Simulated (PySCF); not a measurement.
C$_{3}$H$_{7}$O, charge -1, singlet, geometry from GFN2-xTB.

The PySCF input:
```python
from pyscf import gto, scf, mp

mol = gto.M(
    atom='''
O     0.275249   -0.584207   -0.623035
C     0.094019    0.903338   -0.294032
C     1.024605   -1.203596    0.342290
C    -1.279346    1.022850    0.395882
H    -0.065096    1.311894   -1.335595
H     1.248775   -2.231603    0.010340
H     1.982234   -0.682047    0.532920
H     0.501825   -1.276230    1.317668
H    -2.141258    0.558954   -0.131568
H    -1.248100    0.571009    1.396632
H    -1.516041    2.086133    0.529044
''',
    basis='pcseg-1',
    charge=-1,
    spin=0,
    verbose=5,
)

mf = scf.UHF(mol)
mf.kernel()

pt = mp.MP2(mf)
pt.kernel()
print('E(MP2) = %.10f' % pt.e_tot)
```

Question: What SCF-reference Mulliken (on the basis functions themselves) charges in atom order does MP2/pcseg-1 in PySCF give?

Answer: O1 -0.76, C2 -0.24, C3 0.19, C4 -0.21, H5 -0.04, H6 0.01, H7 0.00, H8 0.00, H9 0.00, H10 0.03, H11 0.02

Question: Give the SCF-reference HOMO energy at the level MP2/pcseg-1.

Answer: -1.22 eV

Question: Estimate the nuclear repulsion energy that MP2/pcseg-1 returns for this input.

Answer: 123.8441 Eh

Question: What is the computed total energy (MP2/pcseg-1)?

Answer: -192.996346 Ha

Question: Estimate the number of basis functions that MP2/pcseg-1 returns for this input.

Answer: 91

Question: Give the MP2 correlation energy at the level MP2/pcseg-1.

Answer: -0.6390 Eh
